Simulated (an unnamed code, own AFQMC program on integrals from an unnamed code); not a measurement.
# BSiH3 (singlet): AFQMC on the coupled-cluster ladder at distance Si1–B2 = 2.129 Å, cc-pVDZ, part 3 of 3

unnamed code, Gaussian basis, and an in-house AFQMC program on its integrals; all values are calculated; cc-pVDZ, frozen cores. The steps go on from the part before.

## Step 18: Phaseless AFQMC, single-determinant trial on UHF

It reads the integrals that the CCSD(T) run on this determinant wrote.

Run with:

```
afqmc ham --method phaseless --trial hf --walkers 120 --populations 1 --least-time 40 --time-step 0.005 --steps-per-block 20 --equilibration-blocks 112 --max-blocks 600 --target-error 0.00114 --factor-cut 1e-05 --start spin_pure --seed 4481 --taylor-order 6
```

The log of the run:

```text
orbitals 41  electrons 5 5  factors 307 of 444
reference energy -315.21996838 Eh
CCSD correlation -0.19565874 Eh in 20 cycles, weight of the determinant in the CISD state 0.6552
energy of the start -315.222378 Eh
 block  time / (1/Eh)  mean weight  energy / Eh
     1     0.100  1.0005  -315.255418
     2     0.200  1.0015  -315.279223
     3     0.300  1.0011  -315.302521
     4     0.400  0.9992  -315.315461
     5     0.500  1.0016  -315.334048
     6     0.600  1.0035  -315.346355
     7     0.700  1.0007  -315.356964
     8     0.800  1.0018  -315.368331
     9     0.900  0.9996  -315.371806
    10     1.000  1.0005  -315.381273
    18     1.800  0.9996  -315.401473
    35     3.500  0.9990  -315.419521
    52     5.200  0.9995  -315.437331
    69     6.900  1.0000  -315.415338
    86     8.600  0.9998  -315.430861
   103    10.300  1.0000  -315.407221
   120    12.000  0.9995  -315.413095
   137    13.700  1.0010  -315.409135
   154    15.400  1.0009  -315.414594
   171    17.100  1.0001  -315.430045
   188    18.800  1.0006  -315.415895
   205    20.500  1.0004  -315.426687
   222    22.200  1.0023  -315.424736
   239    23.900  0.9987  -315.406923
   256    25.600  0.9997  -315.434036
   273    27.300  1.0010  -315.428392
   290    29.000  1.0007  -315.418307
   307    30.700  0.9982  -315.420576
   324    32.400  0.9988  -315.411979
   341    34.100  1.0010  -315.409278
   358    35.800  1.0013  -315.405933
   375    37.500  1.0003  -315.410620
   392    39.200  0.9995  -315.406785
   409    40.900  0.9986  -315.427492
   426    42.600  1.0002  -315.416727
   443    44.300  1.0016  -315.418280
   460    46.000  1.0000  -315.412764
   477    47.700  1.0000  -315.409358
   494    49.400  1.0016  -315.418141
   511    51.100  0.9997  -315.415111
   528    52.800  1.0017  -315.411583
   545    54.500  1.0013  -315.419605
   562    56.200  0.9997  -315.410519
   579    57.900  1.0008  -315.444469
   596    59.600  1.0005  -315.436250
   613    61.300  0.9999  -315.425362
   630    63.000  1.0011  -315.437043
   647    64.700  0.9997  -315.418454
   664    66.400  0.9997  -315.417046
   681    68.100  1.0015  -315.431554
   698    69.800  1.0010  -315.445113
blocks merged  error / Eh  count
     1  0.000442  600
     2  0.000589  300
     4  0.000786  150
     8  0.000989  75
    16  0.001261  37
    32  0.001440  18
    64  0.001502  9
energy -315.420517 +/- 0.001440 Eh
```

Hardware: 1 thread of Intel Xeon Platinum 8488C (Sapphire Rapids), shared host.

Energy -8583.0295 ± 0.0392 eV. Caveats: constraint bias not in the error.

## Step 19: Free-projection AFQMC, CISD trial on UHF

It reads the integrals that the CCSD(T) run on this determinant wrote.

Run with:

```
afqmc ham --method free --trial cisd --walkers 60 --time-step 0.03 --max-blocks 80 --target-error 0.00038 --factor-cut 1e-05 --seed 6428 --times 0,0.21,0.42,0.81,1.2,1.8,2.4,3 --taylor-order 8
```

The log of the run:

```text
orbitals 41  electrons 5 5  factors 307 of 444
reference energy -315.21996838 Eh
CCSD correlation -0.19565874 Eh in 20 cycles, weight of the determinant in the CISD state 0.6552
repeat  energy at the last time / Eh  error
    10  -315.420656  0.002407
    20  -315.423820  0.001824
    30  -315.423676  0.001496
    40  -315.422697  0.001333
    50  -315.423643  0.001182
    60  -315.423433  0.001059
    70  -315.423589  0.000945
    80  -315.423778  0.000863
time / (1/Eh)  energy / Eh  error  mean overlap
  0.00  -315.415774  0.000292  1.5263
  0.21  -315.418039  0.000321  1.5207
  0.42  -315.419199  0.000343  1.5228
  0.81  -315.420144  0.000467  1.5282
  1.20  -315.421156  0.000496  1.5153
  1.80  -315.421214  0.000626  1.5477
  2.40  -315.422453  0.000801  1.5257
  3.00  -315.423778  0.000863  1.4923
energy -315.423778 +/- 0.000863 Eh
```

Energy -8583.1183 ± 0.0235 eV. The run doesn't count as converged. Caveats: remainder of the start not in the error; start not forgotten; start is not spin pure; error above the target.

## Step 20: Phaseless AFQMC, single-determinant trial on UHF (settings varied)

It reads the integrals that the CCSD(T) run on this determinant wrote.

Run with:

```
afqmc ham --method phaseless --trial hf --walkers 40 --populations 1 --least-time 40 --time-step 0.0025 --steps-per-block 25 --equilibration-blocks 48 --max-blocks 640 --target-error 0.00076 --factor-cut 1e-05 --start spin_pure --seed 1949 --release-times 0.3,0.6,0.9,1.2 --release-step 0.02 --release-every 16 --taylor-order 8
```

The log of the run:

```text
orbitals 41  electrons 5 5  factors 307 of 444
reference energy -315.21996838 Eh
CCSD correlation -0.19565874 Eh in 20 cycles, weight of the determinant in the CISD state 0.6552
energy of the start -315.222378 Eh
 block  time / (1/Eh)  mean weight  energy / Eh
     1     0.062  1.0011  -315.244368
     2     0.125  1.0002  -315.264330
     3     0.188  1.0005  -315.285407
     4     0.250  1.0018  -315.294961
     5     0.312  1.0004  -315.311370
     6     0.375  1.0000  -315.330838
     7     0.438  1.0000  -315.338689
     8     0.500  1.0023  -315.352965
     9     0.562  1.0012  -315.355091
    10     0.625  1.0000  -315.367916
    18     1.125  1.0003  -315.398808
    35     2.188  1.0003  -315.410936
    52     3.250  0.9999  -315.388266
    69     4.312  0.9992  -315.406147
    86     5.375  0.9985  -315.420537
   103     6.438  1.0002  -315.401070
   120     7.500  0.9995  -315.420030
   137     8.562  1.0012  -315.460186
   154     9.625  0.9995  -315.407895
   171    10.688  0.9995  -315.436403
   188    11.750  1.0002  -315.439153
   205    12.812  0.9997  -315.435736
   222    13.875  1.0012  -315.459934
   239    14.938  0.9991  -315.425459
   256    16.000  0.9994  -315.429032
   273    17.062  1.0001  -315.399533
   290    18.125  1.0017  -315.440469
   307    19.188  0.9999  -315.467660
   324    20.250  0.9997  -315.431683
   341    21.312  1.0003  -315.433084
   358    22.375  1.0001  -315.471566
   375    23.438  1.0012  -315.463839
   392    24.500  1.0001  -315.439281
   409    25.562  1.0006  -315.455762
   426    26.625  1.0010  -315.428405
   443    27.688  1.0003  -315.427014
   460    28.750  0.9995  -315.451253
   477    29.813  1.0009  -315.415927
   494    30.875  1.0015  -315.407134
   511    31.938  1.0001  -315.418866
   528    33.000  0.9990  -315.388683
   545    34.062  1.0006  -315.415794
   562    35.125  1.0000  -315.404262
   579    36.188  0.9998  -315.402229
   596    37.250  1.0005  -315.434958
   613    38.312  1.0008  -315.398845
   630    39.375  1.0000  -315.404119
   647    40.438  1.0004  -315.392923
   664    41.500  0.9996  -315.408880
   681    42.562  1.0018  -315.426062
blocks merged  error / Eh  count
     1  0.000870  640
     2  0.001207  320
     4  0.001668  160
     8  0.002256  80
    16  0.002938  40
    32  0.003751  20
    64  0.005063  10
released: time / (1/Eh)  energy / Eh  error  mean overlap
  0.30  -315.417064  0.003554  1.0159
  0.60  -315.417953  0.004046  1.0128
  0.90  -315.421516  0.004089  1.0028
  1.20  -315.422755  0.003713  1.0099
energy -315.419016 +/- 0.003751 Eh
```

Energy -8582.9887 ± 0.1021 eV. The run doesn't count as converged. Caveats: constraint bias not in the error; error not settled; error above the target. The error still grows with block length (0.0799 to 0.1378 eV), so the bar may be too small.

## Step 21: Phaseless AFQMC, first-order trial on UHF (settings varied)

It reads the integrals that the CCSD(T) run on this determinant wrote.

Run with:

```
afqmc ham --method phaseless --trial mp1 --walkers 2 --populations 1 --least-time 40 --time-step 0.0025 --steps-per-block 5 --equilibration-blocks 480 --max-blocks 3200 --target-error 0.00076 --factor-cut 1e-05 --start spin_pure --seed 676 --taylor-order 8
```

The log of the run:

```text
orbitals 41  electrons 5 5  factors 307 of 444
reference energy -315.21996838 Eh
CCSD correlation -0.19565874 Eh in 20 cycles, weight of the determinant in the CISD state 0.6552
energy of the start -315.371997 Eh
 block  time / (1/Eh)  mean weight  energy / Eh
     1     0.013  0.9994  -315.372654
     2     0.025  0.9976  -315.373586
     3     0.037  1.0021  -315.374031
     4     0.050  1.0055  -315.374167
     5     0.062  1.0031  -315.375367
     6     0.075  1.0012  -315.375783
     7     0.088  0.9998  -315.375677
     8     0.100  0.9959  -315.375547
     9     0.112  1.0023  -315.376183
    10     0.125  1.0032  -315.376817
    93     1.163  0.9953  -315.403700
   185     2.312  1.0019  -315.391093
   277     3.462  0.9996  -315.405066
   369     4.612  0.9965  -315.400564
   461     5.763  0.9973  -315.417719
   553     6.913  1.0004  -315.418175
   645     8.062  1.0072  -315.552514
   737     9.213  0.9958  -315.442640
   829    10.363  0.9972  -315.422927
   921    11.513  0.9978  -315.415845
  1013    12.663  1.0001  -315.406012
  1105    13.812  1.0011  -315.396977
  1197    14.963  1.0012  -315.386557
  1289    16.113  1.0027  -315.413511
  1381    17.262  0.9922  -315.445669
  1473    18.413  0.9997  -315.445913
  1565    19.562  0.9985  -315.473543
  1657    20.712  1.0045  -315.421646
  1749    21.863  0.9994  -315.434616
  1841    23.012  0.9987  -315.427049
  1933    24.163  0.9998  -315.410172
  2025    25.312  1.0094  -315.447150
  2117    26.463  0.9990  -315.393119
  2209    27.613  1.0019  -315.416524
  2301    28.763  0.9986  -315.454100
  2393    29.913  1.0012  -315.441088
  2485    31.062  0.9987  -315.423160
  2577    32.212  1.0003  -315.418933
  2669    33.363  1.0036  -315.412122
  2761    34.513  1.0012  -315.459761
  2853    35.663  1.0006  -315.403541
  2945    36.812  1.0067  -315.402726
  3037    37.962  1.0020  -315.413354
  3129    39.112  1.0056  -315.379603
  3221    40.263  0.9983  -315.396403
  3313    41.413  0.9999  -315.426569
  3405    42.562  1.0020  -315.400744
  3497    43.712  0.9998  -315.400513
  3589    44.862  1.0050  -315.416460
blocks merged  error / Eh  count
     1  0.000470  3200
     2  0.000651  1600
     4  0.000902  800
     8  0.001246  400
    16  0.001700  200
    32  0.002273  100
    64  0.003012  50
   128  0.003673  25
   256  0.004289  12
energy -315.423232 +/- 0.003673 Eh
```

Energy -8583.1034 ± 0.1000 eV. The run doesn't count as converged. Caveats: constraint bias not in the error; error above the target.

## Step 22: AFQMC on the ladder

On the RHF determinant, counted from CCSDT(Q) (a yardstick, not exact):

| level | energy (eV) | from CCSDT(Q) (kcal/mol) | statistical error (kcal/mol) |
| --- | --- | --- | --- |
| HF | -8577.2634 | +134.42 |  |
| MP2 | -8581.5511 | +35.54 |  |
| CCSD | -8582.9076 | +4.26 |  |
| CCSD(T) | -8583.0514 | +0.94 |  |
| CCSDT(Q) | -8583.0923 | 0.00 |  |
| Phaseless AFQMC, CISD trial, step 0.005, 60 walkers | -8583.0805 | +0.27 | 0.29 |
| Phaseless AFQMC, single-determinant trial, step 0.005, 120 walkers | -8583.2337 | -3.26 | 1.50 |
| Free-projection AFQMC, CISD trial, step 0.03, 60 walkers | -8583.0724 | +0.46 | 0.24 |

On the UHF determinant, counted from CCSDT(Q) (a yardstick, not exact):

| level | energy (eV) | from CCSDT(Q) (kcal/mol) | statistical error (kcal/mol) |
| --- | --- | --- | --- |
| HF | -8577.5723 | +127.28 |  |
| MP2 | -8581.4810 | +37.14 |  |
| CCSD | -8582.8965 | +4.50 |  |
| CCSD(T) | -8583.0441 | +1.10 |  |
| CCSDT(Q) | -8583.0918 | 0.00 |  |
| Phaseless AFQMC, single-determinant trial, step 0.005, 120 walkers | -8583.0295 | +1.44 | 0.90 |

The functionals' totals stand on their own zeros and serve differences with other points: PBE -8592.433 eV; r2SCAN -8596.629 eV; PBE0 -8593.529 eV; B3LYP -8598.739 eV; wB97M-V -8596.757 eV; B2PLYP -8593.513 eV.

## Step 23: Outcome

This closing draws on all 3 parts.

```
                                                      quantity                  value
                                  CCSD(T) on RHF from CCSDT(Q)         +0.94 kcal/mol
              Phaseless AFQMC, CISD trial on RHF from CCSDT(Q)  +0.27 ± 0.29 kcal/mol
Phaseless AFQMC, single-determinant trial on RHF from CCSDT(Q)  -3.26 ± 1.50 kcal/mol
        Free-projection AFQMC, CISD trial on RHF from CCSDT(Q)  +0.46 ± 0.24 kcal/mol
                                  CCSD(T) on UHF from CCSDT(Q)         +1.10 kcal/mol
Phaseless AFQMC, single-determinant trial on UHF from CCSDT(Q)  +1.44 ± 0.90 kcal/mol
```

In words: On RHF the phaseless walk with the CISD trial lies +0.27 kcal/mol from CCSDT(Q), within three error bars. Free projection has no constraint; at the last time it gives +0.46 ± 0.24 kcal/mol. Error bars are statistical and leave out the constraint, the time step and what remains of the start.
